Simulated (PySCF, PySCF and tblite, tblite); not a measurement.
# C₃H₆O: conformers and averaged spectra

Which conformers does C₃H₆O (`OC1CC1`) populate, and what do their averaged NMR parameters look like?

Computed with tblite 0.8.0 (tight binding) and PySCF 2.14.0 (DFT, with response routines of our own); each step states its level. Atoms count from 0 throughout.

## 1. The starting structure

10 atoms, charge 0, multiplicity 1; geometry from: MMFF94s geometry.

Bonds of the start (Å): C1–C2 1.49, C1–C3 1.50, C1–H5 1.08, C2–C3 1.49, C2–H6 1.08, C2–H7 1.09, C3–H8 1.08, C3–H9 1.10, O0–C1 1.45, O0–H4 0.98.

## 2. GFN2-xTB relaxation, conformer 1

What the job is given:

```
{"job": {"xc": "GFN2-xTB", "basis": "xTB", "kind": "relax"}, "charge": 0, "multiplicity": 1}
O      1.788800    -0.100800    -0.159000
C      0.428800    -0.101100    -0.657800
C     -0.528200     0.786900     0.066900
C     -0.602300    -0.690000     0.254700
H      1.821000     0.027800     0.812100
H      0.291600    -0.243800    -1.718900
H     -0.175100     1.406800     0.876000
H     -1.309400     1.263100    -0.524400
H     -1.418200    -1.240500    -0.192600
H     -0.288000    -1.103800     1.220500
```

Command:

```console
$ OMP_NUM_THREADS=1 python ens_run.py task.json out
```

This one command runs the whole study; its stages follow in the order run.

Log:

```text
step      E/eV     max force
  0    -367.47816    2.089
  1    -367.55753    1.009
  2    -367.59533    0.923
  3    -367.62729    0.543
  4    -367.63575    0.244
  5    -367.63913    0.264
  6    -367.64209    0.152
  7    -367.64359    0.108
  8    -367.64456    0.085
  9    -367.64525    0.100
 10    -367.64586    0.106
 11    -367.64646    0.105
 12    -367.64699    0.064
 13    -367.64737    0.048
 14    -367.64761    0.042
 15    -367.64779    0.051
 16    -367.64799    0.041
 17    -367.64815    0.036
 18    -367.64815    0.036
 19    -367.64821    0.021
 20    -367.64825    0.015
 21    -367.64827    0.013
 22    -367.64830    0.017
 23    -367.64832    0.015
 24    -367.64834    0.006
 25    -367.64834    0.006
 26    -367.64834    0.006
 27    -367.64835    0.006
 28    -367.64835    0.005
 29    -367.64835    0.004
```

Hardware: 1 thread of Arm Neoverse V2, shared host.

Relaxing gained 0.170 eV and moved the atoms by 0.06 Å on average (rms).

**GFN2-xTB relaxation, conformer 2**

What the job is given:

```
{"job": {"xc": "GFN2-xTB", "basis": "xTB", "kind": "relax"}, "charge": 0, "multiplicity": 1}
O      1.357700    -0.680300    -0.846200
C      0.448600    -0.418300     0.232800
C     -0.989400    -0.364700    -0.123800
C     -0.253500     0.907500     0.195300
H      2.225400    -0.297200    -0.664000
H      0.697200    -0.839200     1.211200
H     -1.265000    -0.537000    -1.165900
H     -1.713200    -0.727800     0.595100
H     -0.467300     1.383000     1.147800
H     -0.031800     1.578700    -0.604800
```

Log:

```text
step      E/eV     max force
  0    -367.52640    1.223
  1    -367.56321    0.467
  2    -367.57254    0.369
  3    -367.58207    0.339
  4    -367.58645    0.228
  5    -367.58871    0.141
  6    -367.58992    0.099
  7    -367.59045    0.065
  8    -367.59078    0.052
  9    -367.59105    0.043
 10    -367.59123    0.036
 11    -367.59123    0.036
 12    -367.59130    0.027
 13    -367.59144    0.030
 14    -367.59153    0.036
 15    -367.59166    0.042
 16    -367.59179    0.041
 17    -367.59193    0.034
 18    -367.59203    0.032
 19    -367.59211    0.028
 20    -367.59219    0.028
 21    -367.59227    0.024
 22    -367.59234    0.025
 23    -367.59240    0.026
 24    -367.59245    0.021
 25    -367.59251    0.021
 26    -367.59258    0.022
 27    -367.59266    0.032
 28    -367.59274    0.031
 29    -367.59281    0.025
 30    -367.59287    0.024
 31    -367.59291    0.022
 32    -367.59294    0.012
 33    -367.59295    0.007
 34    -367.59295    0.006
 35    -367.59295    0.006
 36    -367.59295    0.005
 37    -367.59296    0.007
 38    -367.59296    0.007
 39    -367.59296    0.004
```

Hardware: 1 thread of Arm Neoverse V2, shared host.

Gain 0.067 eV; displacement 0.05 Å root mean square.

## 3. DFT optimisation, start 1: PBE0-D3(BJ)/def2-SVP

What the job is given:

```
{"job": {"kind": "geom", "xc": "PBE0", "basis": "def2-SVP", "d3": "d3bj", "grid": 1, "maxiter": 40}, "charge": 0, "multiplicity": 1}
O      1.784133    -0.109111    -0.227914
C      0.445240    -0.099058    -0.598388
C     -0.551971     0.796289     0.070386
C     -0.618318    -0.696976     0.270311
H      1.844559     0.015659     0.725844
H      0.381338    -0.239554    -1.669101
H     -0.217689     1.400564     0.901281
H     -1.309056     1.271087    -0.533275
H     -1.420964    -1.245617    -0.196292
H     -0.328390    -1.088629     1.234621
```

Log:

```text
step      E/eV     max force
  0     -5244.93159   0.8023
  1     -5244.95461   0.1703
  2     -5244.95506   0.0130
```

Wall time 4.6 s (1 thread of Arm Neoverse V2, shared host); peak memory 0.34 GiB.

Gain 0.023 eV; displacement 0.01 Å root mean square.

## 4. DFT optimisation, start 2: PBE0-D3(BJ)/def2-SVP

What the job is given:

```
{"job": {"kind": "geom", "xc": "PBE0", "basis": "def2-SVP", "d3": "d3bj", "grid": 1, "maxiter": 40}, "charge": 0, "multiplicity": 1}
O      1.351704    -0.750883    -0.786537
C      0.454544    -0.425101     0.227330
C     -0.995107    -0.356561    -0.130803
C     -0.248289     0.901790     0.206040
H      2.156323    -0.230011    -0.683356
H      0.724496    -0.837903     1.198130
H     -1.247309    -0.524268    -1.165556
H     -1.717926    -0.739767     0.571998
H     -0.452112     1.392024     1.145442
H     -0.017441     1.575336    -0.605217
```

Log:

```text
step      E/eV     max force
  0     -5245.02021   0.6352
  1     -5245.04686   0.3761
  2     -5245.04195   0.2023
  3     -5245.04792   0.2782
  4     -5245.04874   0.0500
  5     -5245.04883   0.0340
  6     -5245.04884   0.0065
```

It took 10 s on 1 thread of Arm Neoverse V2, shared host; peak memory 0.34 GiB.

Gain 0.029 eV; displacement 0.02 Å root mean square.

## 5. Shieldings, conformer 1: WP04/pcSseg-1 in chloroform

What the job is given:

```
{"job": {"xc": "WP04", "basis": "pcSseg-1", "solvent": "chloroform", "kind": "nmr", "pop": true}, "charge": 0, "multiplicity": 1}
O      1.785499    -0.109011    -0.223346
C      0.450740    -0.098328    -0.589385
C     -0.551977     0.797923     0.065025
C     -0.618919    -0.700139     0.265504
H      1.846784     0.017123     0.728833
H      0.365918    -0.239212    -1.671137
H     -0.207598     1.402858     0.910623
H     -1.314435     1.288035    -0.547184
H     -1.428498    -1.264946    -0.205562
H     -0.318632    -1.089650     1.244104
```

Log:

```text
coarse grid: 8064 points
cycle   1  E = -197.4127076375  dE =  4.959e-01  |g| = 9.030e-01  |ddm| = 2.711e+00
cycle   2  E = -197.2633901837  dE =  1.493e-01  |g| = 1.270e+00  |ddm| = 1.421e+00
cycle   3  E = -197.5596844381  dE = -2.963e-01  |g| = 1.229e-01  |ddm| = 9.576e-01
cycle   4  E = -197.5623255180  dE = -2.641e-03  |g| = 4.812e-02  |ddm| = 1.097e-01
cycle   5  E = -197.5628740268  dE = -5.485e-04  |g| = 5.451e-03  |ddm| = 3.833e-02
cycle   6  E = -197.5628797165  dE = -5.690e-06  |g| = 1.421e-03  |ddm| = 5.248e-03
final grid: 77064 points
cycle   7  E = -197.6134178691  dE = -4.749e-05  |g| = 7.097e-03  |ddm| = 2.755e-02
cycle   8  E = -197.6134052942  dE =  1.257e-05  |g| = 1.056e-02  |ddm| = 1.186e-02
cycle   9  E = -197.6134291796  dE = -2.389e-05  |g| = 9.376e-04  |ddm| = 7.075e-03
cycle  10  E = -197.6134293305  dE = -1.508e-07  |g| = 2.313e-04  |ddm| = 7.206e-04
cycle  11  E = -197.6134293409  dE = -1.040e-08  |g| = 2.558e-05  |ddm| = 1.787e-04
cycle  12  E = -197.6134293410  dE = -1.048e-10  |g| = 9.817e-06  |ddm| = 2.048e-05
converged SCF energy = -197.6134293410

GIAO shielding tensors (ppm)
atom      isotropic    diamagn.    paramagn.     s11        s22        s33       span
  0 O      287.632     391.052    -103.420    222.067    269.868    370.962    148.895
  1 C      121.512     247.164    -125.652     72.340    101.467    190.729    118.389
  2 C      163.963     253.802     -89.839    131.473    156.559    203.857     72.384
  3 C      163.974     253.796     -89.822    131.488    156.556    203.878     72.390
  4 H       31.708      32.756      -1.048     22.514     29.621     42.989     20.474
  5 H       28.513      29.987      -1.474     23.086     27.639     34.814     11.728
  6 H       31.191      31.430      -0.239     26.346     29.056     38.171     11.825
  7 H       30.945      30.531       0.414     25.797     27.332     39.706     13.909
  8 H       30.946      30.532       0.415     25.798     27.334     39.707     13.909
  9 H       31.191      31.428      -0.237     26.345     29.055     38.172     11.827
```

Run time: 6 s. Hardware: 1 thread of Arm Neoverse V2, shared host; peak memory 0.48 GiB.

In short: HOMO -8.21 eV, LUMO 0.10 eV; dipole 1.82 D.

Orbitals, density, ELF and potential are computed afterwards from the orbital file.

Frontier orbitals at WP04/pcSseg-1, with the share of their density that lies nearest to each atom:

```csv
orbital,energy (eV),lies on
HOMO,-8.21,"O0 40 %; C1 18 %; C2, C3 about 13 % each"
LUMO,0.10,H4 34 %; O0 11 %; 4 H atoms about 10 % each
```

ELF in a plane through or near 4 of the atoms.

Ten even steps from '0' (0.00) to '9' (1.00):
```
0000000000000000000000000000
0000000000000000000000000000
0000000000000000000000000000
0000000000000000001000000000
0000000000000001368851000000
0000000000001224799997000000
0000013442003556999998000000
0000136776136886899996000000
0000147888447985578862000000
0000248845852465432100000000
0000248744851475432100000000
0000147888447985578862000000
0000136786126876899996000000
0000013442003556999998000000
0000000000001224799997000000
0000000000000001369851000000
0000000000000000000000000000
0000000000000000000000000000
0000000000000000000000000000
0000000000000000000000000000
```
The map spans 9.0 Å across and 7.8 Å up, centred on the molecule. Atoms in the plane (x, y in Å): O0 (-1.8, 0.0), C1 (-0.4, 0.0), H7 (1.4, 1.3), H8 (1.4, -1.3).

log10 of the density (e/Å³) in the same plane.

Ten even steps from ' ' (-4.0) to '@' (1.4):
```
                                                        
                                                        
                        ....::::::::::....              
                    ....::::::--------::::..            
              ......::::----============----..          
          ..::----------====++++******++====::..        
      ..::--==========++++++****######**++==::..        
    ..::--==++************############**++==::..        
    ..--==++**######****############**++++==::..        
    ::--==++##%%@@%%##############**++++==--::..        
    ::--==++##%%@@%%######%%######**++++==--::..        
    ..--==++**######****############**++++==::..        
    ..::--==++************############**++==::..        
      ..::--============++++****######**++==::..        
        ....::----------====++++******++====::..        
              ......::::----============----..          
                    ....::::::--------::::..            
                        ....::::::::::....              
                                                        
                                                        
```
The map spans 9.0 Å across and 7.8 Å up, centred on the molecule. Atoms in the plane (x, y in Å): O0 (-1.8, 0.0), C1 (-0.4, 0.0), H7 (1.4, 1.3), H8 (1.4, -1.3).

On the surface of density 0.002 e/bohr³ the electrostatic potential runs from -1.80 V near O0 to 2.36 V near H4.

## 6. Single-point energy, conformer 1: PBE0/def2-TZVP in chloroform

Changed since step 5:

```diff
@@ -1,2 +1,2 @@
-{"job": {"xc": "WP04", "basis": "pcSseg-1", "solvent": "chloroform", "kind": "nmr", "pop": true}, "charge": 0, "multiplicity": 1}
+{"job": {"xc": "PBE0", "basis": "def2-TZVP", "solvent": "chloroform", "kind": "sp"}, "charge": 0, "multiplicity": 1}
 O      1.785499    -0.109011    -0.223346
```

Log:

```text
coarse grid: 8064 points
cycle   1  E = -192.9058312115  dE =  5.318e-01  |g| = 5.976e-01  |ddm| = 2.195e+00
cycle   2  E = -192.8594762853  dE =  4.635e-02  |g| = 8.026e-01  |ddm| = 1.067e+00
cycle   3  E = -192.9725320532  dE = -1.131e-01  |g| = 7.060e-02  |ddm| = 7.024e-01
cycle   4  E = -192.9733414664  dE = -8.094e-04  |g| = 3.190e-02  |ddm| = 5.976e-02
cycle   5  E = -192.9735728331  dE = -2.314e-04  |g| = 4.255e-03  |ddm| = 2.405e-02
cycle   6  E = -192.9735765808  dE = -3.748e-06  |g| = 5.333e-04  |ddm| = 4.421e-03
final grid: 77064 points
cycle   7  E = -192.9656437634  dE = -4.707e-05  |g| = 7.848e-03  |ddm| = 4.595e-02
cycle   8  E = -192.9656330469  dE =  1.072e-05  |g| = 1.079e-02  |ddm| = 1.090e-02
cycle   9  E = -192.9656564394  dE = -2.339e-05  |g| = 8.470e-04  |ddm| = 6.415e-03
cycle  10  E = -192.9656565565  dE = -1.171e-07  |g| = 2.589e-04  |ddm| = 8.320e-04
cycle  11  E = -192.9656565706  dE = -1.418e-08  |g| = 2.637e-05  |ddm| = 2.463e-04
cycle  12  E = -192.9656565708  dE = -1.277e-10  |g| = 8.828e-06  |ddm| = 3.887e-05
converged SCF energy = -192.9656565708
```

It took 3.2 s on 1 thread of Arm Neoverse V2, shared host; peak memory 0.67 GiB.

This run: HOMO -7.05 eV, LUMO 1.53 eV; dipole 1.78 D.

## 7. Shieldings, conformer 2: WP04/pcSseg-1 in chloroform

What the job is given:

```
{"job": {"xc": "WP04", "basis": "pcSseg-1", "solvent": "chloroform", "kind": "nmr", "pop": false}, "charge": 0, "multiplicity": 1}
O      1.326674    -0.735843    -0.811113
C      0.459141    -0.415853     0.220022
C     -0.986608    -0.360529    -0.127121
C     -0.247932     0.908077     0.210765
H      2.147145    -0.253225    -0.664242
H      0.721331    -0.836053     1.202202
H     -1.226657    -0.529507    -1.179869
H     -1.715892    -0.757708     0.583303
H     -0.454570     1.404904     1.162750
H     -0.013750     1.580392    -0.619226
```

Log:

```text
coarse grid: 8064 points
cycle   1  E = -197.4125643281  dE =  5.042e-01  |g| = 9.113e-01  |ddm| = 2.710e+00
cycle   2  E = -197.2412696416  dE =  1.713e-01  |g| = 1.313e+00  |ddm| = 1.595e+00
cycle   3  E = -197.5634960835  dE = -3.222e-01  |g| = 1.123e-01  |ddm| = 1.112e+00
cycle   4  E = -197.5654766011  dE = -1.981e-03  |g| = 5.196e-02  |ddm| = 1.064e-01
cycle   5  E = -197.5661158198  dE = -6.392e-04  |g| = 4.914e-03  |ddm| = 4.048e-02
cycle   6  E = -197.5661204153  dE = -4.595e-06  |g| = 1.406e-03  |ddm| = 4.617e-03
final grid: 77064 points
cycle   7  E = -197.6161354626  dE = -4.425e-05  |g| = 6.944e-03  |ddm| = 2.210e-02
cycle   8  E = -197.6161245393  dE =  1.092e-05  |g| = 1.003e-02  |ddm| = 1.160e-02
cycle   9  E = -197.6161463698  dE = -2.183e-05  |g| = 8.401e-04  |ddm| = 6.905e-03
cycle  10  E = -197.6161464888  dE = -1.191e-07  |g| = 2.326e-04  |ddm| = 6.939e-04
cycle  11  E = -197.6161464991  dE = -1.022e-08  |g| = 2.583e-05  |ddm| = 1.708e-04
cycle  12  E = -197.6161464992  dE = -9.641e-11  |g| = 1.266e-05  |ddm| = 2.353e-05
converged SCF energy = -197.6161464992

GIAO shielding tensors (ppm)
atom      isotropic    diamagn.    paramagn.     s11        s22        s33       span
  0 O      280.267     390.877    -110.610    256.045    272.908    311.848     55.802
  1 C      123.251     247.373    -124.123     81.326     96.203    192.222    110.895
  2 C      162.657     252.633     -89.976    132.936    156.636    198.400     65.464
  3 C      162.036     253.424     -91.388    130.067    156.218    199.824     69.756
  4 H       30.081      31.280      -1.199     20.989     26.854     42.401     21.413
  5 H       28.319      30.480      -2.161     22.348     27.587     35.021     12.673
  6 H       30.860      30.494       0.366     26.115     28.418     38.046     11.931
  7 H       30.919      30.179       0.741     25.842     27.194     39.722     13.880
  8 H       31.070      30.706       0.364     26.018     27.330     39.863     13.845
  9 H       31.062      31.054       0.008     26.268     28.700     38.218     11.950
```

Wall time 3.4 s (1 thread of Arm Neoverse V2, shared host); peak memory 0.49 GiB.

Key values: HOMO -8.63 eV, LUMO 0.11 eV; dipole 1.86 D.

## 8. Single-point energy, conformer 2: PBE0/def2-TZVP in chloroform

Changed since step 7:

```diff
@@ -1,2 +1,2 @@
-{"job": {"xc": "WP04", "basis": "pcSseg-1", "solvent": "chloroform", "kind": "nmr", "pop": false}, "charge": 0, "multiplicity": 1}
+{"job": {"xc": "PBE0", "basis": "def2-TZVP", "solvent": "chloroform", "kind": "sp"}, "charge": 0, "multiplicity": 1}
 O      1.326674    -0.735843    -0.811113
```

Log:

```text
coarse grid: 8064 points
cycle   1  E = -192.9072547058  dE =  5.384e-01  |g| = 6.027e-01  |ddm| = 2.204e+00
cycle   2  E = -192.8527743475  dE =  5.448e-02  |g| = 8.296e-01  |ddm| = 1.713e+00
cycle   3  E = -192.9758182374  dE = -1.230e-01  |g| = 6.332e-02  |ddm| = 1.230e+00
cycle   4  E = -192.9764068004  dE = -5.886e-04  |g| = 3.257e-02  |ddm| = 5.975e-02
cycle   5  E = -192.9766474487  dE = -2.406e-04  |g| = 3.592e-03  |ddm| = 2.612e-02
cycle   6  E = -192.9766500874  dE = -2.639e-06  |g| = 4.696e-04  |ddm| = 3.065e-03
final grid: 77064 points
cycle   7  E = -192.9682570144  dE = -4.406e-05  |g| = 7.714e-03  |ddm| = 3.800e-02
cycle   8  E = -192.9682475018  dE =  9.513e-06  |g| = 1.040e-02  |ddm| = 1.191e-02
cycle   9  E = -192.9682691161  dE = -2.161e-05  |g| = 7.949e-04  |ddm| = 7.690e-03
cycle  10  E = -192.9682692175  dE = -1.014e-07  |g| = 2.604e-04  |ddm| = 1.007e-03
cycle  11  E = -192.9682692319  dE = -1.436e-08  |g| = 2.807e-05  |ddm| = 2.917e-04
cycle  12  E = -192.9682692320  dE = -1.542e-10  |g| = 5.453e-06  |ddm| = 3.387e-05
converged SCF energy = -192.9682692320
```

Wall time 3.2 s (1 thread of Arm Neoverse V2, shared host); peak memory 0.7 GiB.

In short: HOMO -7.48 eV, LUMO 1.56 eV; dipole 1.80 D.

## 9. Couplings, conformer 1: B3LYP/pcJ-1

What the job is given:

```
{"job": {"xc": "B3LYP", "basis": "pcJ-1", "kind": "j"}, "charge": 0, "multiplicity": 1}
O      1.785499    -0.109011    -0.223346
C      0.450740    -0.098328    -0.589385
C     -0.551977     0.797923     0.065025
C     -0.618919    -0.700139     0.265504
H      1.846784     0.017123     0.728833
H      0.365918    -0.239212    -1.671137
H     -0.207598     1.402858     0.910623
H     -1.314435     1.288035    -0.547184
H     -1.428498    -1.264946    -0.205562
H     -0.318632    -1.089650     1.244104
```

Log:

```text
coarse grid: 8064 points
cycle   1  E = -192.9927513367  dE =  5.086e-01  |g| = 6.666e-01  |ddm| = 2.383e+00
cycle   2  E = -192.9189491592  dE =  7.380e-02  |g| = 9.437e-01  |ddm| = 1.140e+00
cycle   3  E = -193.0747089291  dE = -1.558e-01  |g| = 8.718e-02  |ddm| = 7.216e-01
cycle   4  E = -193.0758856211  dE = -1.177e-03  |g| = 4.288e-02  |ddm| = 8.665e-02
cycle   5  E = -193.0762991453  dE = -4.135e-04  |g| = 5.483e-03  |ddm| = 3.481e-02
cycle   6  E = -193.0763049620  dE = -5.817e-06  |g| = 9.478e-04  |ddm| = 5.952e-03
final grid: 77064 points
cycle   7  E = -193.1186708614  dE = -1.011e-04  |g| = 4.943e-03  |ddm| = 1.600e-02
cycle   8  E = -193.1186672077  dE =  3.654e-06  |g| = 6.144e-03  |ddm| = 7.660e-03
cycle   9  E = -193.1186758098  dE = -8.602e-06  |g| = 7.806e-04  |ddm| = 4.714e-03
cycle  10  E = -193.1186758621  dE = -5.231e-08  |g| = 5.544e-04  |ddm| = 8.500e-04
cycle  11  E = -193.1186759148  dE = -5.266e-08  |g| = 1.963e-05  |ddm| = 3.584e-04
cycle  12  E = -193.1186759148  dE = -6.298e-11  |g| = 4.751e-06  |ddm| = 2.105e-05
converged SCF energy = -193.1186759148

Indirect spin-spin couplings (Hz)
  i      j    bonds     total        FC       PSO       DSO        SD
  0 O    1 C    1     25.060    25.180    -0.008    -0.113         -
  0 O    2 C    2      0.482     0.259     0.188     0.036         -
  0 O    3 C    2      0.473     0.250     0.187     0.036         -
  0 O    4 H    1    -73.976   -60.967   -12.668    -0.341         -
  0 O    5 H    2    -20.489   -19.858    -0.778     0.147         -
  0 O    6 H    3     -2.394    -2.181    -0.273     0.060         -
  0 O    7 H    3     -0.840    -0.892    -0.226     0.279         -
  0 O    8 H    3     -0.845    -0.898    -0.226     0.279         -
  0 O    9 H    3     -2.388    -2.176    -0.272     0.060         -
  1 C    2 C    1     16.940    18.042    -1.318     0.216         -
  1 C    3 C    1     16.933    18.035    -1.318     0.216         -
  1 C    4 H    2     -4.153    -4.331     0.712    -0.535         -
  1 C    5 H    1    188.272   187.309    -0.167     1.130         -
  1 C    6 H    2     -3.780    -3.816     0.286    -0.250         -
  1 C    7 H    2     -0.397    -0.463     0.330    -0.264         -
  1 C    8 H    2     -0.398    -0.464     0.330    -0.264         -
  1 C    9 H    2     -3.784    -3.820     0.286    -0.249         -
  2 C    3 C    1     11.767    11.619    -0.018     0.165         -
  2 C    4 H    3      1.147     1.130     0.032    -0.014         -
  2 C    5 H    2      0.658     0.701     0.282    -0.325         -
  2 C    6 H    1    163.307   161.594     0.901     0.813         -
  2 C    7 H    1    169.229   167.655     0.802     0.772         -
  2 C    8 H    2     -2.898    -3.166     0.643    -0.375         -
  2 C    9 H    2     -1.972    -2.177     0.545    -0.341         -
  3 C    4 H    3      1.126     1.108     0.033    -0.015         -
  3 C    5 H    2      0.666     0.710     0.282    -0.325         -
  3 C    6 H    2     -1.974    -2.178     0.545    -0.341         -
  3 C    7 H    2     -2.899    -3.167     0.643    -0.375         -
  3 C    8 H    1    169.251   167.677     0.802     0.772         -
  3 C    9 H    1    163.328   161.614     0.900     0.813         -
  4 H    5 H    3     16.690    16.783     4.564    -4.656         -
  4 H    6 H    4     -0.327    -0.393    -1.534     1.601         -
  4 H    7 H    4     -0.432    -0.288     1.861    -2.005         -
  4 H    8 H    4     -0.428    -0.285     1.863    -2.007         -
  4 H    9 H    4     -0.327    -0.392    -1.530     1.595         -
  5 H    6 H    3      3.893     4.006     2.706    -2.819         -
  5 H    7 H    3      7.768     7.840     0.269    -0.341         -
  5 H    8 H    3      7.762     7.833     0.269    -0.341         -
  5 H    9 H    3      3.894     4.007     2.706    -2.819         -
  6 H    7 H    2     -7.421    -7.603     3.085    -2.904         -
  6 H    8 H    3      7.606     7.636     2.725    -2.756         -
  6 H    9 H    3     12.758    12.785     0.277    -0.304         -
  7 H    8 H    3     11.724    11.767     0.508    -0.551         -
  7 H    9 H    3      7.611     7.641     2.726    -2.756         -
  8 H    9 H    2     -7.402    -7.583     3.087    -2.906         -
```

It took 6.2 s on 1 thread of Arm Neoverse V2, shared host; peak memory 0.76 GiB.

This run: HOMO -6.79 eV, LUMO 1.02 eV; dipole 1.50 D.

(Part 1 of 2 ends here.)
